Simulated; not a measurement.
Input (LC-wPBE/def2-TZVPD):

Input:
```yaml
crystal:
  periodic: [false, false, false]
  atoms:
    - {symbol: C, position_ang: [-0.00000000, -0.00000000, -1.08079300]}
    - {symbol: S, position_ang: [0.00000000, 0.00000000, 0.40529737]}
basis:
  gaussian:
    orbitals: def2-TZVPD
hamiltonian:
  xc: {name: LC-wPBE}
total_charge: 1
magnetization: {spin_polarized: true, initial_magnetization: 1}
output: {forces: true}
```

Output:

```
Functional definition: LC-wPBE
integrals: 0.02 GiB planned
467 factors; their error is unknown
integrals: 0.05 GiB planned
155 factors; integrals over basis functions are off by at most 1.7e-4 eV
mean field: 0.22 GiB planned
mean field evaluation 1: about -11853.7266 eV, gradient 1.5e1 eV
mean field evaluation 2: about -11854.3289 eV, gradient 9.4e0 eV
mean field evaluation 4: about -11854.8248 eV, gradient 1.3e0 eV
mean field evaluation 8: about -11854.9285 eV, gradient 1.9e-1 eV
mean field evaluation 16: about -11854.9291 eV, gradient 8.0e-4 eV
mean field -11854.92913255 eV, -435.6606100617 hartree, gradient 2.9e-5 eV, S^2 0.849886; 0 other end points of the search recorded, 0 dependent functions left out
the calculation of the forces begins
reference -11854.92913256 eV, -435.6606100618 hartree; 11, 10 occupied and 72, 73 virtual orbitals, 467 factors
Total energy: -11854.92913256 eV, -435.6606100618 hartree
Atom 0 at    -0.000000    -0.000000    -1.080793 Å, force    -0.000000     0.000000     1.127793 eV/Å
Atom 1 at     0.000000     0.000000     0.405297 Å, force     0.000000    -0.000000    -1.127793 eV/Å
Dipole moment:     0.000000    -0.000000    -0.132710 e Å
```
